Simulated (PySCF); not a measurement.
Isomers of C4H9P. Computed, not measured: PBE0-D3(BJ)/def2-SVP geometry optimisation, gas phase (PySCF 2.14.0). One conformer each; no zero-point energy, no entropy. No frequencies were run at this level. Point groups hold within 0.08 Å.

Problem. Order them by energy at this level, lowest first, and give relative energies in kcal/mol.
A. `[CH2:1]=[CH:2][P:3]([CH3:4])[CH3:5]` with C1–C2–P3–C4 19°
B. `[H]/[P:5]=[C:3](\[CH2:2][CH3:1])[CH3:4]` with C1–C2–C3–C4 70°
C. `[CH3:1][CH2:2][P:3]1[CH2:4][CH2:5]1` with C1–C2–P3–C4 -94°

Solution. C (0.0), A (3.0), B (3.6).

As drawn, the lowest has a three-membered ring, which the highest lacks. Neighbours under 2.5 kcal/mol apart (C=CP(C)C and [H]/P=C(/C)CC) can change places with a better method, another conformer or zero-point energy.

```json
{"SMILES": "CCP1CC1", "E (Eh)": "-498.63889", "E rel (kcal/mol)": "0.0", "dipole (D)": "1.29", "point group": "C1", "A, B, C (MHz)": "8288, 2495, 2414"}
{"SMILES": "C=CP(C)C", "E (Eh)": "-498.63409", "E rel (kcal/mol)": "3.0", "dipole (D)": "1.18", "point group": "C1", "A, B, C (MHz)": "5421, 3070, 2372"}
{"SMILES": "[H]/P=C(/C)CC", "E (Eh)": "-498.63310", "E rel (kcal/mol)": "3.6", "dipole (D)": "1.93", "point group": "C1", "A, B, C (MHz)": "5826, 2589, 2011"}
```

Run times: 3 timed runs behind this (PBE0-D3(BJ)/def2-SVP geometry optimisation; inputs of 14 atoms) took 37 to 47 s of wall time each, on one thread of various Arm Neoverse and Intel Xeon processors. The hosts were shared with other jobs.
